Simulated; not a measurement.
# Which level was it?

C2H3F2 has 7 atoms, charge 0, and is taken as a doublet. As SMILES, `[CH2]C(F)F`. The coordinates come from a PBE0-D4/def2-TZVP relaxation. This is one conformer, not always the lowest.

```jsonl
{"atom": "C", "x (Å)": "-0.4680", "y (Å)": "0.7431", "z (Å)": "-0.0251"}
{"atom": "C", "x (Å)": "0.3488", "y (Å)": "-0.4831", "z (Å)": "-0.0095"}
{"atom": "F", "x (Å)": "0.4999", "y (Å)": "-0.9444", "z (Å)": "1.2628"}
{"atom": "F", "x (Å)": "-0.2458", "y (Å)": "-1.4664", "z (Å)": "-0.7389"}
{"atom": "H", "x (Å)": "-1.0574", "y (Å)": "0.9780", "z (Å)": "-0.8997"}
{"atom": "H", "x (Å)": "-0.3760", "y (Å)": "1.4517", "z (Å)": "0.7854"}
{"atom": "H", "x (Å)": "1.3597", "y (Å)": "-0.3469", "z (Å)": "-0.4209"}
```

Orbital energies are those of the mean-field step.

A calculation with the program gave:

* total energy: -272.6776 Eh
* dipole moment: 1.26 D
* HOMO energy: -9.70 eV
* LUMO energy: 7.72 eV
* ⟨S²⟩: 0.765
* largest force: 2.622 eV/Å

Task: Which of these levels gave the numbers?
A. MP2/STO-3G
B. PBE/def2-SVP
C. B88x+r2SCANc/pc-1 (Coulomb fitting set)
D. PBE0/def2-SVP

Result: A. The others give -277.1245 Eh (PBE/def2-SVP), -277.4558 Eh (B88x+r2SCANc/pc-1 (Coulomb fitting set)), -277.1380 Eh (PBE0/def2-SVP).

Cost: 4 timed runs behind this (inputs of 7 atoms) needed 0.5 to 9.6 s of wall time each, on one thread of Arm Neoverse V1. Launch command of the longest: `dft run in.yaml --threads 1 --pin off --max-ram 2610MiB --events-out events.jsonl --progress --plain --runs-dir runs`. The hosts were shared, and the program was a development build.
